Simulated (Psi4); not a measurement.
# H2MgS (SMILES [MgH][SH]): levels of theory compared

Aim: a comparison of 3 runs (HF/cc-pV(D+d)Z, TPSS/def2-SVP, ACPF/6-31+G**) of H2MgS. 

The calculation is run with Psi4 1.11.

## 1. The molecule

The species is H2MgS (4 atoms), typed as a singlet with charge 0. As SMILES, `[MgH][SH]`. The coordinates come from a PBE0-D4/def2-TZVP relaxation.

Bond lengths: Mg1–S2 2.296 Å, Mg1–H3 1.694 Å, S2–H4 1.345 Å. Angles: Mg1–S2–H4 92.9°, S2–Mg1–H3 179.4°.

## 2. The polarisability at HF/cc-pV(D+d)Z (density fitting) (run 1)

The input, input.inp:

```
memory 1600 MB

molecule mol {
  Mg    -0.036000    -0.777000     0.271800
  S     -0.566100     1.000300    -1.081300
  H      0.342700    -2.097900     1.261800
  H      0.314900     1.814400    -0.472700
  symmetry c1
}

set {
  reference rhf
  scf_type df
  orbital_optimizer_package ooo
  screening csam
  basis_guess STO-3G
}

properties('hf/cc-pV(D+d)Z', properties=['dipole_polarizabilities'])
print_variables()
```

Launch:

```sh
psi4 -n 1 input.inp input.out
```

input.out:

```text
Psi4 1.11 release

  //>>>>>>>>>>>>>>>>>>>>>>>>>>>>>>>>>>>//
  //      Guess SCF, STO-3G Basis      //
  //<<<<<<<<<<<<<<<<<<<<<<<<<<<<<<<<<<<//

   => Loading Basis Set <=

    Name: STO-3G
    Role: ORBITAL
    Keyword: BASIS

         ---------------------------------------------------------
                           SCF Castup computation
         ---------------------------------------------------------
                                   SCF
                              RHF Reference
                        1 Threads,   1525 MiB Core
         ---------------------------------------------------------

  ==> Geometry <==

    Molecular point group: c1
    Full point group: C1

    Geometry (in Angstrom), charge = 0, multiplicity = 1:

[... 94 lines left out ...]
   @DF-RHF iter   1:  -591.35848171365774   -5.91358e+02   1.44101e-02 ADIIS+DIIS
[... 5 lines left out ...]
   @DF-RHF iter   7:  -591.44646328018825   -4.46403e-09   4.37941e-07 Converged
[... 32 lines left out ...]
    Two-Electron Energy =                 294.5083126438713634
[... 125 lines left out ...]
   @DF-RHF iter   3:  -598.33716672592959   -2.67289e-03   2.31407e-04 ADIIS+DIIS
[... 5 lines left out ...]
  Energy and wave function converged.
[... 35 lines left out ...]
    Total Energy =                       -598.3374772832378312
[... 44 lines left out ...]
    Solver has converged.
[... 21 lines left out ...]
  "DIPOLE POLARIZABILITY YY" =>      44.500293947620
[... 12 lines left out ...]
  "SCF TOTAL ENERGY"         =>    -598.337477283238
[... 2 lines left out ...]
  Array Variable Map:
  ----------------------------------------------------------------------------
  "HF DIPOLE"                =>       0.311902558055 ... 0.417929459298 1 by 3
  "SCF DIPOLE"               =>       0.311902558055 ... 0.417929459298 1 by 3
  "SCF TOTAL ENERGIES"       =>    -598.337477283238 ... -598.337477283238 1 by 1

    Psi4 run time: 0:00:00.82
```

Run time: 1.8 s. Hardware: 1 thread of Intel Xeon Platinum 8488C (Sapphire Rapids), shared host; peak memory 0.24 GiB.

## 3. A single-point energy at TPSS/def2-SVP (run 2)

The input, calc.dat:

```
memory 1.6 GB

molecule {
  0 1
  Mg    -0.036000    -0.777000     0.271800
  S     -0.566100     1.000300    -1.081300
  H      0.342700    -2.097900     1.261800
  H      0.314900     1.814400    -0.472700
  units angstrom
  symmetry c1
}

set basis def2-SVP
set reference rks
set puream true
set e_convergence 1e-09
set d_convergence 1e-08
set scf_type pk
set dft_radial_points 99
set dft_spherical_points 590

E, wfn = energy("tpss", return_wfn=True)
print_variables()
```

Launch:

```sh
psi4 -i calc.dat -o calc.out -n 1
```

calc.out:

```text
Psi4 1.11 release

   => Loading Basis Set <=

    Name: DEF2-SVP
    Role: ORBITAL
    Keyword: BASIS

         ---------------------------------------------------------
                                   SCF
                              RKS Reference
                        1 Threads,   1525 MiB Core
         ---------------------------------------------------------

  ==> Geometry <==

    Molecular point group: c1
    Full point group: C1

    Geometry (in Angstrom), charge = 0, multiplicity = 1:

       Center              X                  Y                   Z               Mass
    ------------   -----------------  -----------------  -----------------  -----------------
         MG           0.279667294863    -1.002270736449     0.741968922686    23.985041697000
         S           -0.250432705137     0.775029263551    -0.611131077314    31.972071174400
         H            0.658367294863    -2.323170736449     1.731968922686     1.007825032230
         H            0.630567294863     1.589129263551    -0.002531077314     1.007825032230

[... 126 lines left out ...]
                        Total Energy        Delta E     RMS |[F,P]|
[... 4 lines left out ...]
   @RKS iter   3:  -599.33601650262835   -1.75192e-01   1.89959e-03 DIIS/ADIIS
[... 3 lines left out ...]
   @RKS iter   7:  -599.34398910458094   -1.74044e-07   3.39301e-06 DIIS
[... 3 lines left out ...]
   @RKS iter  11:  -599.34398913210759   -4.54747e-13   1.40793e-09 DIIS
[... 37 lines left out ...]
    Nuclear Repulsion Energy =             58.8812053004480802
[... 3 lines left out ...]
    Empirical Dispersion Energy =           0.0000000000000000
[... 17 lines left out ...]
 Dipole Y            :          0.6079171           -0.6818549           -0.0739378
[... 25 lines left out ...]
  "SCF TOTAL ENERGY"            =>    -599.343989132108
[... 5 lines left out ...]
  Array Variable Map:
  ----------------------------------------------------------------------------
  "CURRENT DIPOLE"              =>       0.262999547385 ... 0.318767500771 1 by 3
  "SCF DIPOLE"                  =>       0.262999547385 ... 0.318767500771 1 by 3
  "SCF TOTAL ENERGIES"          =>    -598.990583066827 ... -599.343989132108 1 by 12

    Psi4 run time: 0:00:09.51
```

Wall time 11 s (1 thread of Intel Xeon Platinum 8488C (Sapphire Rapids), shared host); peak memory 0.83 GiB.

## 4. A single-point energy at ACPF/6-31+G(d,p) (Cartesian functions) (run 3)

The input, h2mgs.dat:

```
memory 1600 mb

molecule mol {
  0 1
  Mg    -0.036000    -0.777000     0.271800
  S     -0.566100     1.000300    -1.081300
  H      0.342700    -2.097900     1.261800
  H      0.314900     1.814400    -0.472700
}

set basis 6-31+G**
set reference rhf
set scf_type pk
set freeze_core true
set puream false

energy('acpf')
```

Launch:

```sh
psi4 -i h2mgs.dat -o h2mgs.out -n 1
```

h2mgs.out, shortened:

```text
[...]
   @RHF iter   3:  -598.30228323102222   -5.65685e-03   2.47675e-04 ADIIS/DIIS
[...]
   @RHF iter   9:  -598.30259896585903   -6.21867e-11   1.67240e-08 DIIS
[...]
      * SCS-MP2 total energy:                 -598.469956745928
[...]
      * MP2 total energy:                     -598.466336843763
[...]
```

Wall time 3.3 s (1 thread of Intel Xeon Platinum 8488C (Sapphire Rapids), shared host); peak memory 0.25 GiB.

## 5. Overview of the runs

```
run                                level            task  integrals  integral approximation  energy (Eh)  dipole moment (D)  HOMO energy (eV)  LUMO energy (eV)  wall time
  1     HF/cc-pV(D+d)Z (density fitting)  polarizability         df       program's default  -598.337477               1.40             -9.67              1.28      1.8 s
  2                        TPSS/def2-SVP          energy         pk                    none  -599.343989               1.07             -5.92             -1.22       11 s
  3  ACPF/6-31+G** (Cartesian functions)          energy         pk                    none  -598.492889                  –             -9.79              0.47      3.3 s
```

## 6. What came out

| quantity | value |
| --- | --- |
| run 3: total energy | -598.49289 Eh |
| run 3: HOMO energy (Hartree–Fock orbitals) | -9.79 eV |
| run 3: LUMO energy (Hartree–Fock orbitals) | 0.47 eV |
| run 3: HOMO–LUMO gap (Hartree–Fock orbitals) | 10.26 eV |
| run 3: correlation energy (10 core orbitals frozen) | -190.3 mEh |

**Reading.** All runs together took 16 s, the longest 11 s.
